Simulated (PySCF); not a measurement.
Numbering as in the mapped SMILES `[CH3:1]/[CH:2]=[CH:3]\[CH:4]([F:5])[F:6]`. Hydrogens are named by the atom that carries them.

Geometry: PBE0-D3(BJ)/def2-SVP; GIAO absolute shieldings from PySCF 2.14, gas phase, non-relativistic, averaged over equivalent atoms.

At PBE0/def2-TZVP (222 basis functions, 23 s wall time on 1 thread of an Arm Neoverse V1, shared host):
```
atoms  σ (ppm)
   C2     43.0
   C3     52.4
   C4     69.4
   C1    169.2
F5/F6    303.7
H(C4)    25.03
H(C2)    25.31
H(C3)    25.63
H(C1)    29.63
```

**Question.** Predict the values at PBE0/cc-pVTZ on the same geometry.

**Answer.** 
```tsv
atoms	σ at PBE0/cc-pVTZ	change
C2	45.0	+2.0
C3	54.1	+1.7
C4	70.9	+1.5
C1	170.2	+1.0
F5/F6	306.8	+3.1
H(C4)	24.87	-0.16
H(C2)	25.16	-0.15
H(C3)	25.47	-0.16
H(C1)	29.43	-0.20
```

The largest change is at F5/F6 (fluorine of a CF2 group). Cost: 264 basis functions, 28 s wall time on 1 thread of an Arm Neoverse V1, shared host. The order of the carbon signals is the same at both levels.
